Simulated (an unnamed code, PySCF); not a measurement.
Species: B2O3 (charge 0, singlet). 
Structure (B3LYP-D3(BJ)/def2-TZVP (unnamed code) minimum search):
```xyz
5

O     -2.3578    -0.3880    -0.4469
B     -1.2349     0.0007    -0.2404
O     -0.0192     0.4735    -0.0184
B      1.2301     0.1191     0.2357
O      2.3800    -0.1604     0.4682
```


Quantity: enthalpy of formation at 298 K (from the atomisation energy, B3LYP-D3(BJ)/def2-TZVP harmonic zero-point and thermal terms from PySCF, and the atoms' enthalpies of formation in the G2/97 table, which holds older values for B and Si; no spin-orbit terms, and no core term in the frozen-core levels), in kcal/mol. Correlated levels leave the core frozen unless marked. Open shells are spin-unrestricted. No spin-orbit coupling. No relativistic terms. The coupled-cluster limit lacks core correlation, which all-electron functionals hold. Basis-set limits of correlation are two-point, X^-3; Hartree-Fock from the larger set. The bracket is a focal-point correction in the basis named.

Measured: -201.7 kcal/mol (CRC Handbook, as tabulated in the package chemicals); it holds spin-orbit and relativistic effects, and any other conformers, which these rows lack, and core correlation, which the frozen-core levels lack. This is an older compilation, not checked against later work.

| level | program | enthalpy of formation at 298 K (kcal/mol) | error against measurement |
|---|---|---|---|
| HF/aug-cc-pVTZ | unnamed code | -1.3 | 200.4 |
| HF/def2-TZVPD | PySCF | -1.3 | 200.4 |
| r2SCAN-D3(BJ)/def2-TZVPD | unnamed code + dftd3 | -204.2 | -2.5 |
| TPSSh/def2-TZVPD | PySCF | -176.7 | 25.0 |
| HSE06/def2-TZVPD | unnamed code | -195.7 | 6.0 |
| SCS-MP2/aug-cc-pVTZ | unnamed code | -200.2 | 1.5 |
| RI-MP2/CBS(aug-cc-pVTZ,aug-cc-pVQZ)+[CCSD(T)-MP2]/aug-cc-pVTZ | unnamed code | -193.6 | 8.1 |
